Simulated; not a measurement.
A geometry optimisation was started from the structure below. [CHO]+ (intended: bonds C1–O2, C1–H3), positions of C1 and O2 exchanged.

```xyz
3

C      1.0928     0.0130     0.0140
O      0.0024     0.0000     0.0000
H     -1.0952    -0.0130    -0.0140
```
Charge +1, spin multiplicity 1.

Problem. Describe the outcome of relaxing it with frozen-core CCSD(T)/def2-TZVP, restricted as run.

Solution. After 5 energy evaluations the energy has fallen by 10.5 kcal/mol and it keeps the bonding that the shown geometry already has, which is not the intended one. The end point (C∞v): minimum.

Final geometry:
```xyz
3

C      1.1054     0.0132     0.0142
O     -0.0550    -0.0007    -0.0007
H     -1.0504    -0.0125    -0.0134
```

Another start of this set ends 40.5 kcal/mol lower at this level (the intended structure, bonds C1–O2, C1–H3; C∞v). Bonds are judged by distance (1.2 times the sum of covalent radii, 1.32 for bridging hydrogen, 1.5 where pieces are held stiffly; atoms across a flat four-ring of two O, N, S or halogen bridges, and doubly bridged s-block atoms, are not joined).
